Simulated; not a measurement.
# One shape, several levels: triplet AlH3Cl−

Wanted: a comparison of 6 runs (U-r2SCAN/STO-3G, U-r2SCAN0/STO-3G, U-revPBE/STO-3G, U-wB97X/STO-3G, UHSE06/STO-3G, UMP2/STO-3G) of triplet AlH3Cl−. 

The results are computed with an electronic-structure code.

5 further runs of the same task are left out: 3 that didn't finish, 2 set aside as unsound or not needed.

**1. Starting point**

AlH3Cl−: 5 atoms, total charge -1, spin state triplet. SMILES of the parent species: `[AlH3-][Cl]`. Geometry: a GFN2-xTB relaxation, a rough one for these elements and not checked as a minimum. That shape belongs to the parent species and isn't relaxed for this state.

Bond lengths: Al1–Cl2 2.098 Å, Al1–H3 1.609 Å, Al1–H4 1.608 Å, Al1–H5 1.608 Å. Angles: Cl2–Al1–H3 107.0°, Cl2–Al1–H4 107.0°, Cl2–Al1–H5 107.1°, H3–Al1–H4 111.8°, H3–Al1–H5 111.7°, H4–Al1–H5 111.8°.

**2. The energy at U-r2SCAN/STO-3G (run 1)**

run.yaml

```yaml
crystal:
  periodic: [false, false, false]
  atoms:
    - symbol: Al
      position_ang: [0.109160, -0.000440, -0.082500]
    - symbol: Cl
      position_ang: [-1.562720, -0.002110, 1.184250]
    - symbol: H
      position_ang: [0.226090, 1.478490, -0.704190]
    - symbol: H
      position_ang: [-0.160190, -1.106410, -1.218300]
    - symbol: H
      position_ang: [1.387660, -0.369540, 0.820730]
basis:
  gaussian: {orbitals: STO-3G}
total_charge: -1
magnetization: {spin_polarized: true, initial_magnetization: 2}
hamiltonian: {xc: r2scan}
accuracy: high
```

Started as:

```
dft run run.yaml --threads 1 --pin off --max-ram 2610MiB --events-out events.jsonl --progress --plain --runs-dir runs
```

Standard output:

```text
Warning: RAYON_NUM_THREADS=1 ignored (pool sized by the plan → 1); use --threads N
Functional definition: r2SCAN
  name "r2SCAN"
  parameter k0 = 0.174
  parameter k1 = 0.065
  parameter a1 = 4.9479
  exchange = r2scan_x(k0 = k0, k1 = k1, a1 = a1)
  correlation = r2scan_c
362 factors; integrals over basis functions are off by at most 7.1e-9 eV
mean field evaluation 1: about -18933.6169 eV, gradient 1.8e1 eV
mean field evaluation 2: about -18934.4912 eV, gradient 1.9e1 eV
mean field evaluation 4: about -18938.6613 eV, gradient 8.5e0 eV
mean field evaluation 8: about -18939.7256 eV, gradient 4.2e0 eV
mean field evaluation 16: about -18940.0713 eV, gradient 2.9e-1 eV
mean field evaluation 32: about -18937.3680 eV, gradient 7.5e0 eV
mean field evaluation 64: about -18940.0724 eV, gradient 2.7e-6 eV
mean field evaluation 96: about -18935.3829 eV, gradient 1.0e1 eV
mean field -18940.07239415 eV, -696.0348224429 hartree, gradient 2.8e-8 eV, S^2 2.002813; 14 other end points of the search recorded, 0 dependent functions left out
reference -18940.07239501 eV, -696.0348224743 hartree; 18, 16 occupied and 3, 5 virtual orbitals, 362 factors
Total energy: -18940.07239501 eV, -696.0348224743 hartree
```

It took 31 s on 1 thread of Intel Xeon Platinum 8259CL at 2.50GHz (Skylake/Cascade Lake), shared host; peak memory 0.25 GiB.

**3. A single-point energy at U-r2SCAN0/STO-3G (run 2)**

in.yaml

```yaml
crystal:
  periodic: [false, false, false]
  atoms:
    - symbol: Al
      position_ang: [0.109160, -0.000440, -0.082500]
    - symbol: Cl
      position_ang: [-1.562720, -0.002110, 1.184250]
    - symbol: H
      position_ang: [0.226090, 1.478490, -0.704190]
    - symbol: H
      position_ang: [-0.160190, -1.106410, -1.218300]
    - symbol: H
      position_ang: [1.387660, -0.369540, 0.820730]
basis:
  gaussian:
    orbitals: STO-3G
total_charge: -1
magnetization:
  spin_polarized: true
  initial_magnetization: 2
hamiltonian:
  xc: {name: r2SCAN0}
accuracy: high
```

Started as:

```
dft run in.yaml --threads 1 --pin off --max-ram 2610MiB --events-out events.jsonl --progress --plain --runs-dir runs
```

Standard output:

```text
Warning: RAYON_NUM_THREADS=1 ignored (pool sized by the plan → 1); use --threads N
Functional definition: r2SCAN0
  name "r2SCAN0"
  parameter a = 0.25
[... 3 set-up lines as earlier in the session ...]
  exchange = (1 - a)*r2scan_x(k0 = k0, k1 = k1, a1 = a1) + a*exact_x
[... 1 set-up line as earlier in the session ...]
362 factors; integrals over basis functions are off by at most 7.1e-9 eV
mean field evaluation 1: about -18936.6072 eV, gradient 1.4e1 eV
mean field evaluation 2: about -18938.4413 eV, gradient 1.1e1 eV
mean field evaluation 4: about -18940.1616 eV, gradient 1.8e0 eV
mean field evaluation 8: about -18940.3212 eV, gradient 6.9e-2 eV
mean field evaluation 16: about -18940.3345 eV, gradient 3.1e-3 eV
mean field evaluation 32: about -18940.3494 eV, gradient 9.8e-1 eV
mean field evaluation 64: about -18940.2299 eV, gradient 8.8e-1 eV
mean field -18940.33638371 eV, -696.0445238803 hartree, gradient 2.4e-8 eV, S^2 2.002844; 8 other end points of the search recorded, 0 dependent functions left out
reference -18940.33638437 eV, -696.0445239044 hartree; 18, 16 occupied and 3, 5 virtual orbitals, 362 factors
Total energy: -18940.33638437 eV, -696.0445239044 hartree
```

Run time: 27 s. Hardware: 1 thread of Intel Xeon Platinum 8259CL at 2.50GHz (Skylake/Cascade Lake), shared host; peak memory 0.25 GiB.

Runs 3 to 5 aren't shown in full; the table further down has their settings and results.

**4. The energy at UMP2/STO-3G (run 6)**

job.yaml

```yaml
basis:
  gaussian:
    orbitals: STO-3G
crystal:
  periodic: [false, false, false]
  atoms:
    - {symbol: Al, position_ang: [0.109160, -0.000440, -0.082500]}
    - {symbol: Cl, position_ang: [-1.562720, -0.002110, 1.184250]}
    - {symbol: H, position_ang: [0.226090, 1.478490, -0.704190]}
    - {symbol: H, position_ang: [-0.160190, -1.106410, -1.218300]}
    - {symbol: H, position_ang: [1.387660, -0.369540, 0.820730]}
total_charge: -1
magnetization:
  spin_polarized: true
  initial_magnetization: 2
correlation:
  method: mp2
  frozen_orbitals: {Al: 5, Cl: 5, H: 0}
accuracy: high
```

Started as:

```
dft run job.yaml --threads 1 --pin off --max-ram 2610MiB --events-out events.jsonl --progress --plain --runs-dir runs
```

Standard output:

```text
Warning: RAYON_NUM_THREADS=1 ignored (pool sized by the plan → 1); use --threads N
Functional definition: HF
  name "HF"
  exchange = exact_x
  correlation = 0
362 factors; integrals over basis functions are off by at most 7.1e-9 eV
mean field evaluation 1: about -18906.5468 eV, gradient 8.5e0 eV
mean field evaluation 2: about -18906.6294 eV, gradient 8.5e0 eV
mean field evaluation 4: about -18907.9694 eV, gradient 2.4e0 eV
mean field evaluation 8: about -18908.6981 eV, gradient 5.1e-1 eV
mean field evaluation 16: about -18908.7035 eV, gradient 1.5e-8 eV
mean field -18908.70345176 eV, -694.8820350725 hartree, gradient 1.5e-8 eV, S^2 2.003030; 1 other end points of the search recorded, 0 dependent functions left out
10 core orbitals not correlated: weight in the atoms' cores, before any rotation towards them, 0.999 or more for the frozen orbitals, at most 0.000 for the correlated occupied ones
reference -18908.70345176 eV, -694.8820350725 hartree; 8, 6 occupied and 3, 5 virtual orbitals, 362 factors
second order -0.71126507 eV of doubles, -0.00000000 eV of singles
Total energy: -18909.41471683 eV, -694.9081735819 hartree
```

Wall time 0.49 s (1 thread of Intel Xeon Platinum 8259CL at 2.50GHz (Skylake/Cascade Lake), shared host).

**5. Overview of the runs**

| run | level | frozen core orbitals | energy (Eh) | ⟨S²⟩ | wall time |
| --- | --- | --- | --- | --- | --- |
| 1 | U-r2SCAN/STO-3G | – | -696.034822 | 2.003 | 31 s |
| 2 | U-r2SCAN0/STO-3G | – | -696.044524 | 2.003 | 27 s |
| 3 | U-revPBE/STO-3G | – | -695.936773 | 2.001 | 13 s |
| 4 | U-wB97X/STO-3G | – | -696.050879 | 2.002 | 28 s |
| 5 | UHSE06/STO-3G | – | -695.799451 | 2.002 | 17 s |
| 6 | UMP2/STO-3G | 10 | -694.908174 | 2.003 | 0.49 s |

**6. Outcome**

| quantity | value |
| --- | --- |
| run 6: total energy | -694.90817 Eh |
| run 6: correlation energy (10 core orbitals frozen) | -26.1 mEh |
| run 6: ⟨S²⟩ of the reference determinant | 2.003 |

What this shows: Totals of different functionals can't be ranked against each other. In runs 1, 2, 3, 4, 5, 6 the basis is minimal, so the values are rough. All runs together took 1.9 min, the longest 31 s.
